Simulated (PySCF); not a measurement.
# UPBE0/STO-3G run of CH2N (SMILES [H]/[C]=N\[H])

Aim: the energy change on altering one bond length of CH2N at UPBE0/STO-3G, from 2 runs. The job is set up through a Python script.

The results are computed with PySCF 2.14.0.

9 further runs of the same task are left out: 9 set aside as unsound or not needed.

### 1 The system as given

CH2N has 4 atoms, charge 0, and is taken as a doublet. As SMILES, `[H]/[C]=N\[H]`. Geometry: relaxed at GFN2-xTB.

Bond lengths: C1–N2 1.210 Å, C1–H3 1.081 Å, N2–H4 1.023 Å. Angles: C1–N2–H4 130.6°, N2–C1–H3 137.7°.

### 2 The energy at UPBE0/STO-3G

File calc.py:

```python
from pyscf import gto, dft

mol = gto.M(
    atom='''
C      0.385180    -0.232320     0.515520
N      0.247250     0.607200    -0.344340
H     -0.141410    -1.107130     0.869550
H     -0.491010     0.732250    -1.040720
''',
    spin=1,
    verbose=3,
    basis='sto-3g',
    max_memory=1860,
)

mf = dft.UKS(mol)
mf.xc = 'pbe0'
mf.grids.level = 5
mf.conv_tol = 1e-10
mf.kernel()
if not mf.converged:
    mf = mf.newton().run(mf.mo_coeff, mf.mo_occ)

e_final = mf.e_tot
print('E = %.10f Eh' % e_final)
```

On the command line:

```sh
$ OMP_NUM_THREADS=1 python calc.py
```

What it wrote:

```text
converged SCF energy = -92.6149882730366  <S^2> = 0.75403233  2S+1 = 2.0040283
E = -92.6149882730 Eh
```

Wall time 2.8 s (1 thread of Arm Neoverse V1, shared host); peak memory 0.17 GiB.

### 3 The distorted shape

File job.py:

```python
from pyscf import gto, dft

molecule = gto.M(
    atom='''
C      2.401999    -0.722592     2.553337
N      2.141349     0.863871     0.928438
H      1.406888    -2.375743     3.222357
H     -0.927874     1.383752    -1.966676
''',
    max_memory=1860,
    basis='sto-3g',
    unit='bohr',
    spin=1,
    charge=0,
    verbose=3,
)

calc0 = dft.UKS(molecule)
calc0.xc = 'pbe0'
calc0.grids.level = 5
calc0.conv_tol = 1e-10
calc0.kernel()
if not calc0.converged:
    calc0 = calc0.newton().run(calc0.mo_coeff, calc0.mo_occ)

energy = calc0.e_tot
print(f'total energy: {energy:.8f} hartree')
```

On the command line:

```sh
$ OMP_NUM_THREADS=1 python job.py
```

What it wrote:

```text
converged SCF energy = -92.5529751912003  <S^2> = 0.75165102  2S+1 = 2.0016503
total energy: -92.55297519 hartree
```

It took 2.8 s on 1 thread of Arm Neoverse V1, shared host; peak memory 0.17 GiB.

### 4 Outcome

Level: UPBE0/STO-3G.

| quantity | value |
| --- | --- |
| first shape: total energy | -92.61499 Eh |
| first shape: dipole moment | 1.90 D |
| first shape: HOMO energy (highest over α and β) | -3.04 eV |
| first shape: LUMO energy (lowest over α and β) | 1.97 eV |
| first shape: ⟨S²⟩ | 0.754 |
| distorted shape: total energy | -92.55298 Eh |
| distorted shape: dipole moment | 2.01 D |
| distorted shape: HOMO energy (highest over α and β) | -6.10 eV |
| distorted shape: LUMO energy (lowest over α and β) | 1.25 eV |
| distorted shape: ⟨S²⟩ | 0.752 |
| energy change with the N2–H4 bond stretched from 1.023 to 2.250 Å | 1.687 eV |

With the N2–H4 bond stretched from 1.023 to 2.250 Å the energy rises by 1.69 eV (163 kJ/mol). The first shape isn't relaxed at this level, so the change isn't measured from a minimum. The minimal basis adds a large error of its own. Mulliken charges (first shape) run from -0.30 on N2 to +0.21 on H4; they depend strongly on the basis. Mulliken charges (distorted shape) run from -0.14 on N2 to +0.15 on H3.
